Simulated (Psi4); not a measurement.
# B3LYP/6-311+G(d,p) (sweep point 5) run of C2H2O (ethynol)

Aim: the vertical ionisation energy of C2H2O (ethynol) at B3LYP/6-311+G** (sweep point 5), from 2 runs. 

The results are computed with Psi4 1.11.

4 further runs of the same task are left out: 4 set aside as unsound or not needed.

**1. The molecule**

C2H2O: 5 atoms, total charge 0, spin state singlet. SMILES: `C#CO`. Geometry: relaxed at PBE0-D4/def2-TZVP.

Bond lengths: C1–C2 1.198 Å, C2–O3 1.301 Å, C1–H4 1.062 Å, O3–H5 0.964 Å. Angles: C1–C2–O3 176.6°, C2–C1–H4 179.7°, C2–O3–H5 110.2°.

**2. A single-point energy at B3LYP/6-311+G(d,p) (sweep point 5)**

Contents of job.dat:

```
memory 1600 MB

molecule geom {
  0 1
  C     -1.027960     0.038650    -0.424070
  C      0.009820    -0.053000     0.166870
  O      1.097770    -0.176120     0.869910
  H     -1.945390     0.121870    -0.953240
  H      1.865760     0.068610     0.340550
  symmetry c1
}

set basis 6-311+G**
set reference rks
set puream true
set scf_type pk
set dft_radial_points 75
set dft_spherical_points 302

e, wfn = energy('b3lyp', return_wfn=True)
print_variables()
```

On the command line:

```bash
$ psi4 job.dat job.out -n 1
```

job.out:

```text
Psi4 1.11 release

   => Loading Basis Set <=

    Name: 6-311+G**
    Role: ORBITAL
    Keyword: BASIS

         ---------------------------------------------------------
                                   SCF
                              RKS Reference
                        1 Threads,   1525 MiB Core
         ---------------------------------------------------------

  ==> Geometry <==

    Molecular point group: c1
    Full point group: C1

    Geometry (in Angstrom), charge = 0, multiplicity = 1:

       Center              X                  Y                   Z               Mass
    ------------   -----------------  -----------------  -----------------  -----------------
         C           -1.153185746290     0.105234533479    -0.667110100377    12.000000000000
         C           -0.115405746290     0.013584533479    -0.076170100377    12.000000000000
         O            0.972544253710    -0.109535466521     0.626869899623    15.994914619570
         H           -2.070615746290     0.188454533479    -1.196280100377     1.007825032230
         H            1.740534253710     0.135194533479     0.097509899623     1.007825032230

  Running in c1 symmetry.

  Rotational constants: A =     22.59362  B =      0.32795  C =      0.32326 [cm^-1]
  Rotational constants: A = 677339.83368  B =   9831.66796  C =   9691.00192 [MHz]
  Nuclear repulsion =   58.459965976497507

  Charge       = 0
  Multiplicity = 1
  Electrons    = 22
  Nalpha       = 11
  Nbeta        = 11

  ==> Algorithm <==

  SCF Algorithm Type is PK.
  DIIS enabled.
  MOM disabled.
  Fractional occupation disabled.
  Guess Type is SAD.
  Energy threshold   = 1.00e-06
  Density threshold  = 1.00e-06
  Integral threshold = 1.00e-12

  ==> Primary Basis <==

  Basis Set: 6-311+G**
    Blend: 6-311+G**
    Number of shells: 38
    Number of basis functions: 78
    Number of Cartesian functions: 81
    Spherical Harmonics?: true
    Max angular momentum: 2

  ==> DFT Potential <==

   => LibXC <=

    Version 7.1.2

   => Composite Functional: B3LYP <=

    B3LYP Hyb-GGA Exchange-Correlation Functional

    Deriv               =              1
    GGA                 =           TRUE
    Meta                =          FALSE

    Exchange Hybrid     =           TRUE
    MP2 Hybrid          =          FALSE

   => Exchange Functionals <=

    0.0800   Slater exchange
    0.7200         Becke 88

   => Exact (HF) Exchange <=

    0.2000               HF

   => Correlation Functionals <=

    0.1900   Vosko, Wilk & Nusair (VWN5_RPA)
    0.8100   Lee, Yang & Parr

   => LibXC Density Thresholds  <==

    XC_HYB_GGA_XC_B3LYP:  1.00E-15

   => Molecular Quadrature <=

    Radial Scheme          =       TREUTLER
    Pruning Scheme         =           NONE
    Nuclear Scheme         =       TREUTLER

    Blocking Scheme        =         OCTREE
    BS radius alpha        =              1
    Pruning alpha          =              1
    Radial Points          =             75
    Spherical Points       =            302
    Total Points           =         110225
    Total Blocks           =            871
    Max Points             =            256
    Max Functions          =             78
    Weights Tolerance      =       1.00E-15

  ==> Integral Setup <==

  Using in-core PK algorithm.
   Calculation information:
      Number of atoms:                   5
      Number of AO shells:              38
      Number of primitives:             69
      Number of atomic orbitals:        81
      Number of basis functions:        78

      Integral cutoff                 1.00e-12
      Number of threads:                 1

  Performing in-core PK
  Using 9495642 doubles for integral storage.
  We computed 262750 shell quartets total.
  Whereas there are 274911 unique shell quartets.

  ==> DiskJK: Disk-Based J/K Matrices <==

    J tasked:                  Yes
    K tasked:                  Yes
    wK tasked:                  No
    Memory [MiB]:              925
    Schwarz Cutoff:          1E-12

  Cached 100.0% of DFT collocation blocks in 0.214 [GiB].

  Minimum eigenvalue in the overlap matrix is 4.2300623678E-05.
  Reciprocal condition number of the overlap matrix is 6.4108553538E-06.
    Using symmetric orthogonalization.

  ==> Pre-Iterations <==

  SCF Guess: Superposition of Atomic Densities via on-the-fly atomic UHF (no occupation information).

   -------------------------
    Irrep   Nso     Nmo
   -------------------------
     A         78      78
   -------------------------
    Total      78      78
   -------------------------

  ==> Iterations <==

                        Total Energy        Delta E     RMS |[F,P]|

   @RKS iter SAD:  -152.03277188936576   -1.52033e+02   0.00000e+00
   @RKS iter   1:  -152.31623855519931   -2.83467e-01   9.86659e-03 DIIS/ADIIS
   @RKS iter   2:  -152.23655615895422    7.96824e-02   1.06583e-02 DIIS/ADIIS
   @RKS iter   3:  -152.58540229125549   -3.48846e-01   1.52360e-03 DIIS/ADIIS
   @RKS iter   4:  -152.58824829928517   -2.84601e-03   1.20575e-03 DIIS/ADIIS
   @RKS iter   5:  -152.59235900785032   -4.11071e-03   2.42863e-04 DIIS/ADIIS
   @RKS iter   6:  -152.59248409862548   -1.25091e-04   3.50648e-05 DIIS
   @RKS iter   7:  -152.59248743437928   -3.33575e-06   4.52068e-06 DIIS
   @RKS iter   8:  -152.59248747910192   -4.47226e-08   5.96243e-07 DIIS
  Energy and wave function converged.

  ==> Post-Iterations <==

   Electrons on quadrature grid:
      Ntotal   =   21.9999985959 ; deviation = -1.404e-06

    Orbital Energies [Eh]
    ---------------------

    Doubly Occupied:

       1A    -19.206748     2A    -10.231736     3A    -10.163904
       4A     -1.119892     5A     -0.756508     6A     -0.638934
       7A     -0.523617     8A     -0.478380     9A     -0.438346
      10A     -0.282643    11A     -0.261694

    Virtual:

      12A     -0.023463    13A      0.026032    14A      0.037267
      15A      0.050936    16A      0.065229    17A      0.073548
      18A      0.075899    19A      0.104755    20A      0.126590
      21A      0.127925    22A      0.168135    23A      0.181018
      24A      0.213830    25A      0.245726    26A      0.248026
      27A      0.280803    28A      0.300056    29A      0.406224
      30A      0.466111    31A      0.533582    32A      0.542846
      33A      0.617392    34A      0.626651    35A      0.679334
      36A      0.720656    37A      0.807092    38A      0.946385
      39A      1.035900    40A      1.038916    41A      1.052262
      42A      1.113176    43A      1.137264    44A      1.150399
      45A      1.171213    46A      1.224428    47A      1.351349
      48A      1.470878    49A      1.569238    50A      1.570130
      51A      1.624212    52A      1.664181    53A      1.706267
      54A      1.937487    55A      2.016814    56A      2.228800
      57A      2.298832    58A      2.503221    59A      2.548996
      60A      2.598163    61A      2.705933    62A      2.712324
      63A      2.920902    64A      2.955156    65A      3.043060
      66A      3.253362    67A      3.293684    68A      3.338349
      69A      3.350005    70A      3.460590    71A      3.828661
      72A      3.971858    73A      4.964790    74A      5.276367
      75A      5.656129    76A     23.538338    77A     25.159965
      78A     49.958492

    Final Occupation by Irrep:
              A
    DOCC [    11 ]
    NA   [    11 ]
    NB   [    11 ]

  @RKS Final Energy:  -152.59248747910192

   => Energetics <=

    Nuclear Repulsion Energy =             58.4599659764975073
    One-Electron Energy =                -322.1851496630462748
    Two-Electron Energy =                 127.4271639016621407
    DFT Exchange-Correlation Energy =     -16.2944676942153031
    Empirical Dispersion Energy =           0.0000000000000000
    VV10 Nonlocal Energy =                  0.0000000000000000
    Total Energy =                       -152.5924874791019192

Computation Completed

Properties will be evaluated at   0.000000,   0.000000,   0.000000 [a0]

Properties computed using the SCF density matrix

 Multipole Moments:

 ------------------------------------------------------------------------------------
     Multipole            Electronic (a.u.)      Nuclear  (a.u.)        Total (a.u.)
 ------------------------------------------------------------------------------------

 L = 1.  Multiply by 2.5417464519 to convert [e a0] to [Debye]
 Dipole X            :          0.8541994           -0.3047683            0.5494311
 Dipole Y            :         -0.1209925            0.3028848            0.1818923
 Dipole Z            :          0.6272846           -1.0270514           -0.3997668
 Magnitude           :                                                    0.7034009

 ------------------------------------------------------------------------------------

	total time  =          5 seconds =       0.08 minutes

  Variable Map:
  ----------------------------------------------------------------------------
  "CURRENT ENERGY"              =>    -152.592487479102
  "CURRENT REFERENCE ENERGY"    =>    -152.592487479102
  "DD SOLVATION ENERGY"         =>       0.000000000000
  "DFT FUNCTIONAL TOTAL ENERGY" =>    -152.592487479102
  "DFT TOTAL ENERGY"            =>    -152.592487479102
  "DFT VV10 ENERGY"             =>       0.000000000000
  "DFT XC ENERGY"               =>     -16.294467694215
  "GRID ELECTRONS ALPHA"        =>      10.999999297969
  "GRID ELECTRONS BETA"         =>      10.999999297969
  "GRID ELECTRONS TOTAL"        =>      21.999998595937
  "NUCLEAR REPULSION ENERGY"    =>      58.459965976498
  "ONE-ELECTRON ENERGY"         =>    -322.185149663046
  "PCM POLARIZATION ENERGY"     =>       0.000000000000
  "PE ENERGY"                   =>       0.000000000000
  "SCF ITERATION ENERGY"        =>    -152.592487479102
  "SCF ITERATIONS"              =>       8.000000000000
  "SCF TOTAL ENERGY"            =>    -152.592487479102
  "TWO-ELECTRON ENERGY"         =>     127.427163901662
  "XC GRID RADIAL POINTS"       =>      75.000000000000
  "XC GRID SPHERICAL POINTS"    =>     302.000000000000
  "XC GRID TOTAL POINTS"        =>  110225.000000000000

  Array Variable Map:
  ----------------------------------------------------------------------------
  "CURRENT DIPOLE"              =>       0.549431145187 ... -0.399766790281 1 by 3
  "SCF DIPOLE"                  =>       0.549431145187 ... -0.399766790281 1 by 3
  "SCF TOTAL ENERGIES"          =>    -152.032771889366 ... -152.592487479102 1 by 9

    Psi4 run time: 0:00:05.29
```

It took 7.5 s on 1 thread of Intel Xeon at 2.70GHz, shared host; peak memory 0.49 GiB.

[end of part 1 of 2]
